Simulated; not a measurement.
## How far each method lies from UCCSDT(Q) for Cl–SiH–N⁺, triplet

Geometry: that of the Cl–SiH–N, doublet, kept fixed.

```xyz
4

Cl    0.0000   -0.1384    1.2940
Si    0.0000    0.4138   -0.6492
N     0.0000   -0.6148   -1.9171
H     0.0000    1.8837   -0.7847
```

Basis cc-pVDZ. Correlated methods freeze the noble-gas cores, which leaves 16 electrons in 44 orbitals. Prefix R: restricted or restricted open-shell reference; prefix U: unrestricted.

Full CI isn't at hand for all of this; UCCSDT(Q) serves as the reference, and is uncertain by about the last step of the cluster series. The frozen core follows each run's orbitals, which can shift R against U totals by a few meV.

For open shells CISD is restricted-active-space CI with the open shells as a complete middle space.

- UHF ⟨S²⟩: 2.009
- T1 diagnostic (RCCSD): 0.0230
- largest doubles amplitude (RCCSD): 0.035
- T1 diagnostic (UCCSD): 0.0208

Task: From what is known of these methods and the diagnostics, rank them by the size of their error in total energy against UCCSDT(Q) in cc-pVDZ, smallest first (an estimate: the text doesn't fix the numbers).
A. BCCD(T)
B. UCCSD
C. RCCSDT(Q)
D. CISD
E. UHF

Result: C (0.4 kJ/mol), A (5.8 kJ/mol), B (29.9 kJ/mol), D (119.5 kJ/mol), E (923.9 kJ/mol).

All errors are against UCCSDT(Q) in cc-pVDZ. Within each family the higher level lies nearer, as is usual though not guaranteed.

Cost: 61 timed runs behind this (inputs of 4 atoms) needed 1 to 44 s of wall time each (median 7 s), on 1 to 2 threads of AMD EPYC 7R13, plus one NVIDIA H100 GPU for 9 of the runs. The hosts and some GPUs were shared with other jobs. The program was a development build.
